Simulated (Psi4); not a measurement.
# Two attempts at BH2SCl (SMILES SBCl)

Wanted: the charge distribution of BH2SCl, HF/aug-cc-pCVDZ (density fitting, ddPCM n-heptane).

The calculation is run with Psi4 1.11.

## (1) The structure to begin with

The species is BH2SCl (5 atoms), meant as a singlet with charge 0. SMILES: `SBCl`. The coordinates come from a PBE0-D4/def2-TZVP relaxation. This is one conformer, not always the lowest.

Bond lengths: S1–B2 1.779 Å, B2–Cl3 1.745 Å, S1–H4 1.343 Å, B2–H5 1.189 Å. Angles: S1–B2–Cl3 118.6°, S1–B2–H5 122.1°, Cl3–B2–H5 119.3°, B2–S1–H4 96.0°.

## (2) The input as first written

job.in reads:

```
memory 1600 mb

molecule geom {
  0 2
  S     -1.294500    -0.008800    -0.323500
  B      0.402900    -0.217800     0.164700
  Cl     0.888700    -1.738900     0.868900
  H     -1.157600     1.248200    -0.777100
  H      1.210400     0.643400     0.025700
  symmetry c1
  no_reorient
  no_com
}

set {
  basis         aug-cc-pCVDZ
  scf_type      df
  ddx           true
  ddx_model     pcm
  ddx_solvent   heptane
  ddx_radii_set uff
}

e, wfn = energy('hf', return_wfn=True)
oeprop(wfn, 'MULTIPOLE(3)', 'MAYER_INDICES', title='HF')
print_variables()
```

On the command line:

```console
$ psi4 -i job.in -o job.out -n 1
```

job.out:

```text
Psi4 1.11 release

qcelemental.exceptions.ValidationError: Inconsistent or unspecified chg/mult: sys chg: None, frag chg: [0.0], sys mult: None, frag mult: [2]

Printing out the relevant lines from the Psithon --> Python processed input file:
    from psi4.driver.wrapper_database import database, db, DB_RGT, DB_RXN
    from psi4.driver.wrapper_autofrag import auto_fragments
    psi4_io = core.IOManager.shared_object()
    core.set_memory_bytes(1600000000)

--> geom = geometry("""
      0 2
      S     -1.294500    -0.008800    -0.323500
      B      0.402900    -0.217800     0.164700
      Cl     0.888700    -1.738900     0.868900
      H     -1.157600     1.248200    -0.777100

!----------------------------------------------------------------------------------!
!                                                                                  !
!  Inconsistent or unspecified chg/mult: sys chg: None, frag chg: [0.0], sys mult: !
!     None, frag mult: [2]                                                         !
!                                                                                  !
!----------------------------------------------------------------------------------!

    Psi4 run time: 0:00:00.00
```

It took 1.8 s on 1 thread of Intel Xeon Platinum 8259CL at 2.50GHz (Skylake/Cascade Lake), shared host; peak memory 0.13 GiB.

## (3) Reading the log

The input was rejected.

The log says `qcelemental.exceptions.ValidationError: Inconsistent or unspecified chg/mult: sys chg: None, frag chg: [0.0], sys mult: None, frag mult: [2]`. Cause: the spin state typed doesn't suit the molecule. To mend it: multiplicity 1 in place of 2.

## (4) Try two

job.inp reads:

```
memory 1.6 GB

molecule {
  0 1
  S     -1.294500    -0.008800    -0.323500
  B      0.402900    -0.217800     0.164700
  Cl     0.888700    -1.738900     0.868900
  H     -1.157600     1.248200    -0.777100
  H      1.210400     0.643400     0.025700
  symmetry c1
  no_reorient
  no_com
}

set basis aug-cc-pCVDZ
set scf_type df
set ddx true
set ddx_model pcm
set ddx_solvent heptane
set ddx_radii_set uff

e_tot, wfn = energy('scf', return_wfn=True)
oeprop(wfn, 'MULTIPOLE(3)', 'MAYER_INDICES', title='SCF')
```

On the command line:

```console
$ psi4 job.inp job.out -n 1
```

job.out:

```text
[...]
  Running in c1 symmetry.
[...]
  Nuclear repulsion =  115.979431471867386
[...]
  Multiplicity = 1
[...]
  Nalpha       = 20
  Nbeta        = 20
[...]
    Number of basis functions: 117
[...]
   @DF-RHF iter   1:  -882.92358327099987   -3.93660e-01   2.40360e-03 DIIS/ADIIS
[...]
   @DF-RHF iter   8:  -882.96073459596130   -5.06727e-08   5.77736e-07 DIIS
[...]
    Orbital Energies [Eh]
    ---------------------
    Doubly Occupied:
       1A   -104.842507     2A    -91.977596     3A    -10.569742
       4A     -8.981442     5A     -8.036793     6A     -8.034708
       7A     -8.034398     8A     -7.694524     9A     -6.663038
      10A     -6.662076    11A     -6.660768    12A     -1.126183
      13A     -1.002116    14A     -0.689583    15A     -0.609069
      16A     -0.542550    17A     -0.499593    18A     -0.496167
      19A     -0.441528    20A     -0.405107
[...]
  @DF-RHF Final Energy:  -882.96073459596130
   => Energetics <=
    Nuclear Repulsion Energy =            115.9794314718673860
    One-Electron Energy =               -1449.9431519229317473
    Two-Electron Energy =                 451.0041217550714805
    DD Solvation Energy =                 -0.0011358999683939
    Total Energy =                       -882.9607345959611848
[...]
 Multipole Moments:
 ------------------------------------------------------------------------------------
     Multipole            Electronic (a.u.)      Nuclear  (a.u.)        Total (a.u.)
 ------------------------------------------------------------------------------------
 L = 1.  Multiply by 2.5417464519 to convert [e a0] to [Debye]
 Dipole X            :          6.6865300           -6.6835834            0.0029467
 Dipole Y            :         55.3414597          -54.6121402            0.7293196
 Dipole Z            :        -18.5499829           18.2687383           -0.2812445
 Magnitude           :                                                    0.7816740
 L = 2.  Multiply by 1.3450342976 to convert [e a0^2] to [Debye ang]
 Quadrupole XX       :       -182.1794897          156.6084149          -25.5710747
 Quadrupole XY       :         96.6928001          -97.1106969           -0.4178969
[...]
```

It took 18 s on 1 thread of Intel Xeon Platinum 8259CL at 2.50GHz (Skylake/Cascade Lake), shared host; peak memory 0.31 GiB.

## (5) What came out

Level: HF/aug-cc-pCVDZ (density fitting, ddPCM n-heptane).

```
                  quantity          value
              total energy  -882.96073 Eh
             dipole moment         1.99 D
               HOMO energy      -11.02 eV
               LUMO energy       -2.47 eV
             HOMO–LUMO gap        8.56 eV
solvent term in the energy    -3.0 kJ/mol
```
